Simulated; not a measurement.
# Which method gave which barrier?

Saddle point of C3H5NO, closed shell (C₃H₅NO (C=CC(=N)O) → C₃H₅NO (C=CC(N)=O); bonds formed: H1–N6; bonds broken: H1–O2), PBE0-D4/def2-TZVP structure:

H1  (-1.097, -1.819, 0.974)
O2  (-0.724, -0.851, 1.773)
C3  (-0.345, -0.496, 0.598)
C4  (0.353, 0.768, 0.366)
C5  (0.730, 1.193, -0.833)
N6  (-0.704, -1.443, -0.226)
H7  (0.543, 1.352, 1.258)
H8  (1.243, 2.139, -0.959)
H9  (0.539, 0.616, -1.731)
H10  (-0.538, -1.459, -1.220)
(Å)

Program: an electronic-structure code. Basis: def2-TZVPP, with def2-QZVPP for the basis limit. Cores are frozen in the correlated methods. Extrapolation: Hartree–Fock as exp(−7.88 √X), correlation as X^−2.97. Four methods, as single points on the PBE0-D4 structures, gave these electronic barriers from the start structure: 126.7, 133.9, 160.2, 192.8 kJ/mol.

(1) The methods were, in alphabetical order, BHLYP-D4, BLYP-D4, HF, PBE0-D4. Which gave which? (A judgement: the text doesn't fix the answer.)

T1 diagnostic: at most 0.019. The restricted Hartree–Fock reference is unstable towards an unrestricted one at one or more of these structures.

Results:

(1) Computed: BLYP-D4 126.7; PBE0-D4 133.9; BHLYP-D4 160.2; HF 192.8 kJ/mol. For comparison, CCSD(T) at an estimated basis limit (MP2 extrapolated from triple and quadruple zeta, plus CCSD(T) − MP2 in triple zeta) gives 144.6 kJ/mol.

For scale, one of the runs: CCSD(T)/def2-TZVPP, 225 basis functions, launched by `dft run in.yaml --threads 4 --pin off --events-out ev --progress --plain --max-ram 9574MiB`. Time: 91 s of wall clock on 4 CPU threads of an Arm Neoverse V2; the host was shared. Peak host memory: 3.9 GiB.
